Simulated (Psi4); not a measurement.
**C3H5Cl (allyl chloride) at DSD-PBEP86/def2-SVP (density fitting for correlation)**

Aim: the energy change on altering one bond length of C3H5Cl (allyl chloride) at DSD-PBEP86/def2-SVP (density fitting for correlation), from 2 runs. 

The calculation is run with Psi4 1.11.

3 further runs of the same task are left out: 3 set aside as unsound or not needed.

### 1 The structure to begin with

C3H5Cl has 9 atoms, charge 0, and is taken as a singlet. As SMILES, `C=CCCl`. The shape is that of a PBE0-D4/def2-TZVP optimisation. This is one conformer, not always the lowest.

Bond lengths: C1–C2 1.325 Å, C2–C3 1.483 Å, C3–Cl4 1.795 Å, C1–H5 1.083 Å, C1–H6 1.085 Å, C2–H7 1.087 Å, C3–H8 1.089 Å, C3–H9 1.090 Å. Some angles: C1–C2–C3 123.4°, C2–C3–Cl4 111.0°, C1–C2–H7 120.5°, C3–C2–H7 116.1°, C2–C1–H5 121.5°, C2–C1–H6 121.4°, C2–C3–H8 111.7°, C2–C3–H9 111.8°, Cl4–C3–H8 107.1°, Cl4–C3–H9 105.6°.

### 2 The energy at DSD-PBEP86/def2-SVP (density fitting for correlation)

job.json reads:

```json
{
 "schema_name": "qcschema_input",
 "schema_version": 1,
 "molecule": {
  "schema_name": "qcschema_molecule",
  "schema_version": 2,
  "symbols": ["C", "C", "C", "Cl", "H", "H", "H", "H", "H"],
  "geometry": [-0.55813061, 2.4853489, -0.84603039, 0.69959551, 0.32367229, -0.73366727, 0.15153714, -1.68470974, 1.14226385, -0.74226552, -4.57289156, -0.39544409, -0.08360148, 3.9288162, -2.21816053, -2.1086131, 2.88867315, 0.43492047, 2.23067051, -0.05894056, -2.04715921, -1.39903984, -1.16027294, 2.38959648, 1.8098663, -2.14969575, 2.27371847],
  "molecular_charge": 0,
  "molecular_multiplicity": 1,
  "fix_symmetry": "c1"
 },
 "driver": "energy",
 "model": {
  "method": "dsd-pbep86",
  "basis": "def2-SVP"
 },
 "keywords": {
  "reference": "rks",
  "puream": true,
  "e_convergence": 1e-09,
  "d_convergence": 1e-08,
  "scf_type": "pk",
  "dft_radial_points": 99,
  "dft_spherical_points": 590,
  "num_frozen_docc": 8
 }
}
```

Started as:

```sh
psi4 --qcschema job.json -n 1 --memory 1600MB
```

stdout:

```text
[...]
  Running in c1 symmetry.
[...]
  Nuclear repulsion =  144.034804920934647
[...]
  Multiplicity = 1
[...]
  Nalpha       = 20
  Nbeta        = 20
[...]
    Number of basis functions: 85
[...]
   @RKS iter   1:  -576.28140281211734   -4.26306e-01   4.40530e-03 ADIIS/DIIS
[...]
   @RKS iter  11:  -576.36841381890770   -1.31877e-11   5.50431e-09 DIIS
[...]
    Orbital Energies [Eh]
    ---------------------
    Doubly Occupied:
       1A   -103.622158     2A    -10.926893     3A    -10.882326
       4A    -10.875740     5A    -10.159234     6A     -7.732037
       7A     -7.726166     8A     -7.726032     9A     -1.045749
      10A     -0.957830    11A     -0.827504    12A     -0.706929
      13A     -0.612017    14A     -0.570356    15A     -0.541540
      16A     -0.497971    17A     -0.474577    18A     -0.390464
      19A     -0.383803    20A     -0.350648
[...]
  @RKS Final Energy:  -576.36841381890770
   => Energetics <=
    Nuclear Repulsion Energy =            144.0348049209346470
    One-Electron Energy =               -1077.4166438313657181
    Two-Electron Energy =                 370.1843945907905322
    DFT Exchange-Correlation Energy =     -13.1709694992671107
    Empirical Dispersion Energy =           0.0000000000000000
    VV10 Nonlocal Energy =                  0.0000000000000000
    Total Energy =                       -576.3684138189075838
[...]
 Multipole Moments:
 ------------------------------------------------------------------------------------
     Multipole            Electronic (a.u.)      Nuclear  (a.u.)        Total (a.u.)
 ------------------------------------------------------------------------------------
 L = 1.  Multiply by 2.5417464519 to convert [e a0] to [Debye]
 Dipole X            :         -0.9500340            1.1598562            0.2098222
 Dipole Y            :         -6.9785387            7.6797477            0.7012091
 Dipole Z            :         -0.7550083            1.0837024            0.3286941
 Magnitude           :                                                    0.8023461
[...]
```

The result, in JSON:

```text
{
 "driver": "energy",
 "model": {
  "method": "dsd-pbep86",
  "basis": "def2-SVP"
 },
 "success": true,
 "return_result": -576.6561515911812,
 "properties": {
  "calcinfo_nbasis": 85,
  "calcinfo_nmo": 85,
  "calcinfo_nalpha": 20,
  "calcinfo_nbeta": 20,
  "calcinfo_natom": 9,
  "nuclear_repulsion_energy": 144.03480492093465,
  "return_energy": -576.6561515911812,
  "scf_one_electron_energy": -1077.4166438313657,
  "scf_two_electron_energy": 370.18439459079053,
  "scf_xc_energy": -13.17096949926711,
  "scf_dipole_moment": [0.20982222446563892, 0.7012090597607301, 0.32869405828303755],
  "scf_total_energy": -576.3684138189077,
  "scf_iterations": 11
 }
}
```

It took 21 s on 1 thread of Intel Xeon Platinum 8259CL at 2.50GHz (Skylake/Cascade Lake), shared host; peak memory 0.85 GiB.

### 3 The distorted shape, same level

c3h5cl.xyz reads:

```xyz
9
C3H5Cl
C      0.083046     2.537917     0.203297
C      0.748606     1.394007     0.262757
C      0.458586     0.331217     1.255457
Cl    -0.392790    -2.419870    -0.209260
H      0.334156     3.301767    -0.522803
H     -0.737434     2.751347     0.881147
H      1.558816     1.191537    -0.432313
H     -0.361944     0.608737     1.915517
H      1.336136     0.085157     1.854197
```

run_ase.py reads:

```python
import numpy as np
from ase.calculators.psi4 import Psi4
from ase.io import read

a = read('c3h5cl.xyz')
calc = Psi4(atoms=a, method='dsd-pbep86', basis='def2-SVP', memory='1600MB', num_threads=1, charge=0, multiplicity=1, label='calc')
calc.psi4.set_options({'puream': True, 'e_convergence': 1e-09, 'd_convergence': 1e-08, 'scf_type': 'pk', 'dft_radial_points': 99, 'dft_spherical_points': 590, 'num_frozen_docc': 8})
a.calc = calc

print(f'energy: {a.get_potential_energy():.6f} eV')
```

Started as:

```sh
python run_ase.py
```

calc.dat:

```text
[...]
  Running in c1 symmetry.
[...]
  Nuclear repulsion =  116.048929726380422
[...]
  Multiplicity = 1
[...]
  Nalpha       = 20
  Nbeta        = 20
[...]
    Number of basis functions: 85
[...]
   @RKS iter   1:  -576.11788622425365   -8.77279e-01   4.42761e-03 ADIIS/DIIS
[...]
   @RKS iter  14:  -576.22252921013819   -4.59295e-11   9.49387e-09 DIIS
[...]
    Orbital Energies [Eh]
    ---------------------
    Doubly Occupied:
       1A   -103.543494     2A    -11.005933     3A    -10.941682
       4A    -10.932785     5A    -10.074703     6A     -7.647126
       7A     -7.642242     8A     -7.642230     9A     -1.039229
      10A     -0.898556    11A     -0.854834    12A     -0.750110
      13A     -0.655584    14A     -0.612296    15A     -0.567970
      16A     -0.516829    17A     -0.430035    18A     -0.316699
      19A     -0.316562    20A     -0.296851
[...]
  @RKS Final Energy:  -576.22252921013819
   => Energetics <=
    Nuclear Repulsion Energy =            116.0489297263804218
    One-Electron Energy =               -1021.8352827240423721
    Two-Electron Energy =                 342.6853634997720519
    DFT Exchange-Correlation Energy =     -13.1215397122483193
    Empirical Dispersion Energy =           0.0000000000000000
    VV10 Nonlocal Energy =                  0.0000000000000000
    Total Energy =                       -576.2225292101383047
[...]
 Multipole Moments:
 ------------------------------------------------------------------------------------
     Multipole            Electronic (a.u.)      Nuclear  (a.u.)        Total (a.u.)
 ------------------------------------------------------------------------------------
 L = 1.  Multiply by 2.5417464519 to convert [e a0] to [Debye]
 Dipole X            :         -1.4558176            2.1628973            0.7070797
 Dipole Y            :         -7.8130329           10.9209168            3.1078840
 Dipole Z            :         -1.8096840            2.8093463            0.9996623
 Magnitude           :                                                    3.3403936
[...]
```

Standard output:

```text
energy: -15687.967341 eV
```

Wall time 23 s (1 thread of Intel Xeon Platinum 8259CL at 2.50GHz (Skylake/Cascade Lake), shared host); peak memory 0.82 GiB.

### 4 Outcome

At DSD-PBEP86/def2-SVP (density fitting for correlation), 8 core orbitals frozen:

| quantity | value |
| --- | --- |
| first shape: total energy | -576.65615 Eh |
| first shape: HOMO energy (SCF part's orbitals) | -9.54 eV |
| first shape: LUMO energy (SCF part's orbitals) | 2.31 eV |
| first shape: HOMO–LUMO gap (SCF part's orbitals) | 11.86 eV |
| distorted shape: total energy | -576.52217 Eh |
| distorted shape: HOMO energy (SCF part's orbitals) | -8.08 eV |
| distorted shape: LUMO energy (SCF part's orbitals) | -2.94 eV |
| distorted shape: HOMO–LUMO gap (SCF part's orbitals) | 5.14 eV |
| energy change with the C3–Cl4 bond stretched from 1.795 to 3.231 Å | 3.646 eV |

**Reading.** With the C3–Cl4 bond stretched from 1.795 to 3.231 Å the energy rises by 3.65 eV (84 kcal/mol). The first shape isn't relaxed at this level, so the change isn't measured from a minimum. A restricted reference can't describe the breaking bond well at this length.
